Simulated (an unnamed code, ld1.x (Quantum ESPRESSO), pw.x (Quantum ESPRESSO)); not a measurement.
# Equation-of-state test of one TM potential (selenium (Se))

ld1.x (Quantum ESPRESSO) 7.5 input, shortened:

```
&input
   title='Se', zed=34., rel=1, dft='PBE', iswitch=3,
   config='[Ar] 3d10 4s2 4p4 4d-2'
 /
 &inputp
   pseudotype=2, tm=.true., lloc=2,
   nlcc=.false.
 /
3
4S  1  0   2.00   0.00  1.50  1.50  0.0
4P  2  1   4.00   0.00  1.65  1.65  0.0
4D  3  2  -2.00  -0.05  1.30  1.30  0.0
 &test
   configts(1)='4s2 4p4'
 /
```

Crystal test: diamond Se in pw.x 7.5, no spin, 8³ k-points, Fermi–Dirac smearing 0.01 Ry, cutoffs 70/280 Ry. The reference is all-electron LAPW (unnamed code) with the same functional, mesh and smearing; V0 and B0 come from Birch–Murnaghan fits to the pressures at five volumes. Errors are pseudo minus all-electron; Δ is the rms difference of the E(V) curves that follow from these fits, minima aligned, over ±6 % about the mean V0. Mesh and smearing are coarse, so the numbers serve the comparison and aren't converged zero-temperature values; the lattice is a test structure that the element need not adopt.

All-electron: a0 = 6.334 Å (V0 = 31.77 Å³/atom), B0 = 38.4 GPa.

Question: How far does the potential miss the all-electron equation of state?

Answer: converged, but broken (pressure over 100 GPa off). The pressure does not cross zero within the volumes sampled, so no fit is given. Note: ghost states, extra bound levels that the all-electron valence spectrum of the same l lacks: s at -1150.6 eV, p at -542.0 eV. A true bound ghost makes a file unfit for plane-wave use. Atomic configuration tests: 2 of 7 tests not solved or not reliable. The logarithmic derivative shows an extra or strongly shifted pseudo pole above the reference energy (s near 0.20 Ry, d near 0.89 Ry). A pressure error of this size marks a broken potential; the numbers have no physical meaning.

```
V (Å³/atom)  P all-electron (GPa)  P pseudo (GPa)
     30.122                  2.28        -4765.93
     30.914                  1.11        -4644.56
     31.707                  0.07        -4529.40
     32.500                 -0.84        -4413.18
     33.292                 -1.64        -4308.11
```

Question: At the middle volume, how do free energy and pressure move when the wave cutoff is lowered (ecutrho kept at four times it)?

Answer:

```
cutoff (Ry)  shift of F (meV/atom)  shift of P (GPa)
         32             +1567891.2            +79.98
         42             +1114411.8          -4395.34
         56              +387102.5          -2711.33
```

The run at the middle volume (29 k-points, 8 iterations) took about 26 s on one core of a shared host (Neoverse-V1, 32 threads, 247 GiB, load 21).
